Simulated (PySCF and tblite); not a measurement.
The numbers below are computed, except where a source is named.
C3H6O2, numbered as in [CH3:1][CH2:2][C:3](=[O:4])[OH:5].

Level: B3LYP-D3(BJ)/def2-TZVP (IEF-PCM, chloroform)//PBE0-D3(BJ)/def2-SVP, thermal terms from GFN2-xTB, symmetry numbers and mirror pairs counted. Conformers within 3 kcal/mol (GFN2-xTB free energy) were kept, 8 at most. GIAO shieldings: WP04/pcSseg-1 (IEF-PCM, chloroform). Shifts are against TMS (¹H), TMS (¹³C) at the same level. (PySCF 2.14, tblite 0.8.)

Torsions listed: C1–C2–C3–O5, O4–C3–O5–H5. Of a mirror pair one member is shown.

```json
{"conformer": "1", "shape": "-177°, 0°", "symmetry": "Cs", "E(GFN2) kcal/mol": "0.00", "E(DFT) kcal/mol": "0.00"}
{"conformer": "2", "shape": "-51°, 0°", "symmetry": "C1 (pair)", "E(GFN2) kcal/mol": "0.53", "E(DFT) kcal/mol": "0.93"}
```

(1) How much do the weights at 298.15 K and the averaged shift of C2 depend on how the conformers are weighted?

Thermal terms of a conformer that GFN2-xTB lacks, or places elsewhere, come from the nearest GFN2-xTB minimum; such a conformer stays in the set even outside the window.

## Answers

(1) 
```json
{"weighting": "DFT energy with thermal terms, symmetry and mirror images (full scheme)", "1 (%)": "80", "2 (%)": "20", "δ (ppm)": "31.2", "rms dipole (D)": "2.06"}
{"weighting": "DFT energy with symmetry and mirror images", "1 (%)": "70", "2 (%)": "30", "δ (ppm)": "31.5", "rms dipole (D)": "2.08"}
{"weighting": "bare DFT energy", "1 (%)": "83", "2 (%)": "17", "δ (ppm)": "31.1", "rms dipole (D)": "2.06"}
{"weighting": "GFN2-xTB energy with symmetry and mirror images", "1 (%)": "55", "2 (%)": "45", "δ (ppm)": "32.0", "rms dipole (D)": "2.11"}
{"weighting": "GFN2-xTB free energy", "1 (%)": "68", "2 (%)": "32", "δ (ppm)": "31.6", "rms dipole (D)": "2.08"}
{"weighting": "leading conformer alone", "1 (%)": "100", "2 (%)": "0", "δ (ppm)": "30.6", "rms dipole (D)": "2.02"}
{"weighting": "equal weights", "1 (%)": "50", "2 (%)": "50", "δ (ppm)": "32.2", "rms dipole (D)": "2.12"}
```

The largest departure from the full scheme, 1.0 ppm, comes with: equal weights.

Run time: the run behind this (11 atoms in its input) took 56 s (wall time) on one thread of Arm Neoverse V2. The host was shared with other jobs.
